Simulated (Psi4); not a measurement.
# CH3AlO (SMILES [CH3][Al]=[O]): PBE/def2-TZVPD (sweep point 8)

Aim: the vertical singlet–triplet gap of CH3AlO at PBE/def2-TZVPD (sweep point 8), from 2 runs. 

Program for the calculation: Psi4 1.11.

4 further runs of the same task are left out: 4 set aside as unsound or not needed.

### 1 The system as given

CH3AlO has 6 atoms, charge 0, and is taken as a singlet. As SMILES, `[CH3][Al]=[O]`. Geometry: relaxed at PBE0-D4/def2-TZVP.

Bond lengths: C1–Al2 1.935 Å, Al2–O3 1.596 Å, C1–H4 1.092 Å, C1–H5 1.092 Å, C1–H6 1.092 Å. Angles: C1–Al2–O3 180.0°, Al2–C1–H4 110.5°, Al2–C1–H5 110.5°, Al2–C1–H6 110.5°, H4–C1–H5 108.4°, H4–C1–H6 108.4°, H5–C1–H6 108.4°.

### 2 The energy at PBE/def2-TZVPD (sweep point 8)

Input file job.dat:

```
memory 1.6 GB

molecule geom {
  0 1
  C     -0.412500     0.498200    -0.315400
  Al     0.696700    -0.841400     0.532500
  O      1.611700    -1.946300     1.232100
  H      0.065200     1.479100    -0.263900
  H     -1.383600     0.560900     0.180800
  H     -0.577400     0.249400    -1.366100
  symmetry c1
}

set basis def2-TZVPD
set puream true
set scf_type pk
set dft_radial_points 250
set dft_spherical_points 1202

result, w = energy("pbe", return_wfn=True)
print_variables()
```

Started as:

```sh
$ psi4 -i job.dat -o job.out -n 1
```

job.out:

```text
[...]
  Running in c1 symmetry.
[...]
  Nuclear repulsion =   83.909553177892164
[...]
  Multiplicity = 1
[...]
  Nalpha       = 15
  Nbeta        = 15
[...]
    Number of basis functions: 147
[...]
   @RKS iter   1:  -356.50074760378214    9.69481e-02   9.49947e-03 DIIS/ADIIS
[...]
   @RKS iter  12:  -357.35188750414233   -1.01861e-08   6.17700e-07 DIIS
[...]
    Orbital Energies [Eh]
    ---------------------
    Doubly Occupied:
       1A    -55.363456     2A    -18.680989     3A     -9.908630
       4A     -3.929734     5A     -2.534920     6A     -2.534920
       7A     -2.524320     8A     -0.766477     9A     -0.659672
      10A     -0.397387    11A     -0.397367    12A     -0.343156
      13A     -0.247893    14A     -0.219517    15A     -0.219517
[...]
  @RKS Final Energy:  -357.35188750414233
   => Energetics <=
    Nuclear Repulsion Energy =             83.9095531778921639
    One-Electron Energy =                -661.2095370478185714
    Two-Electron Energy =                 253.4673723739878426
    DFT Exchange-Correlation Energy =     -33.5192760082037111
    Empirical Dispersion Energy =           0.0000000000000000
    VV10 Nonlocal Energy =                  0.0000000000000000
    Total Energy =                       -357.3518875041423257
[...]
 Multipole Moments:
 ------------------------------------------------------------------------------------
     Multipole            Electronic (a.u.)      Nuclear  (a.u.)        Total (a.u.)
 ------------------------------------------------------------------------------------
 L = 1.  Multiply by 2.5417464519 to convert [e a0] to [Debye]
 Dipole X            :          2.3835277           -3.6445458           -1.2610181
 Dipole Y            :         -2.8785825            4.4012802            1.5226977
 Dipole Z            :          1.8217147           -2.7858595           -0.9641449
 Magnitude           :                                                    2.1996250
[...]
```

It took 1.9 min on 1 thread of AMD EPYC 7R43 (Zen 3), shared host; peak memory 1.4 GiB.

### 3 The triplet

Input file calc.in:

```
memory 1600 mb

molecule {
  0 3
  C     -0.412500     0.498200    -0.315400
  Al     0.696700    -0.841400     0.532500
  O      1.611700    -1.946300     1.232100
  H      0.065200     1.479100    -0.263900
  H     -1.383600     0.560900     0.180800
  H     -0.577400     0.249400    -1.366100
  units angstrom
  symmetry c1
}

set basis def2-TZVPD
set reference uks
set puream true
set scf_type pk
set dft_radial_points 250
set dft_spherical_points 1202
set maxiter 100

e_tot, wfn = energy('pbe', return_wfn=True)
print_variables()
```

Started as:

```sh
$ psi4 -n 1 calc.in calc.out
```

calc.out:

```text
[...]
  Running in c1 symmetry.
[...]
  Nuclear repulsion =   83.909553177892164
[...]
  Multiplicity = 3
[...]
  Nalpha       = 16
  Nbeta        = 14
[...]
    Number of basis functions: 147
[...]
   @UKS iter   1:  -356.63742672807558   -3.97310e-02   7.56329e-03 ADIIS/DIIS
[...]
   @UKS iter  11:  -357.21147249075204   -8.15983e-07   5.01949e-07 DIIS
[...]
   @S^2 Observed:                2.002510807E+00
[...]
    Orbital Energies [Eh]
    ---------------------
    Alpha Occupied:
       1A    -55.388809     2A    -18.813556     3A     -9.869381
       4A     -3.950415     5A     -2.556584     6A     -2.554522
       7A     -2.546797     8A     -0.910382     9A     -0.632839
      10A     -0.391709    11A     -0.379310    12A     -0.370148
      13A     -0.369789    14A     -0.325914    15A     -0.305571
      16A     -0.120711
    Alpha Virtual:
      17A     -0.083651    18A     -0.072662    19A      0.000214
      20A      0.015104    21A      0.026892    22A      0.026936
      23A      0.044006    24A      0.044805    25A      0.051948
[...]
  @UKS Final Energy:  -357.21147249075204
   => Energetics <=
    Nuclear Repulsion Energy =             83.9095531778921639
    One-Electron Energy =                -660.1193505678929796
    Two-Electron Energy =                 252.4922923561238690
    DFT Exchange-Correlation Energy =     -33.4939674568750831
    Empirical Dispersion Energy =           0.0000000000000000
    VV10 Nonlocal Energy =                  0.0000000000000000
    Total Energy =                       -357.2114724907520440
[...]
 Multipole Moments:
 ------------------------------------------------------------------------------------
     Multipole            Electronic (a.u.)      Nuclear  (a.u.)        Total (a.u.)
 ------------------------------------------------------------------------------------
 L = 1.  Multiply by 2.5417464519 to convert [e a0] to [Debye]
 Dipole X            :          3.2842698           -3.6445458           -0.3602760
 Dipole Y            :         -3.9688361            4.4012802            0.4324441
 Dipole Z            :          2.5141958           -2.7858595           -0.2716637
 Magnitude           :                                                    0.6249862
[...]
```

It took 2.8 min on 1 thread of AMD EPYC 7R43 (Zen 3), shared host; peak memory 1.4 GiB.

### 4 What came out

At PBE/def2-TZVPD (sweep point 8):

| quantity | value |
| --- | --- |
| singlet: total energy | -357.35189 Eh |
| singlet: dipole moment | 5.59 D |
| singlet: HOMO energy | -5.97 eV |
| singlet: LUMO energy | -2.43 eV |
| singlet: HOMO–LUMO gap | 3.55 eV |
| triplet: total energy | -357.21147 Eh |
| triplet: dipole moment | 1.59 D |
| triplet: HOMO energy (highest over α and β) | -3.28 eV |
| triplet: ⟨S²⟩ | 2.003 |
| vertical energy of the triplet above the singlet | 3.821 eV |

At this shape the triplet lies 3.82 eV (369 kJ/mol) above the singlet.
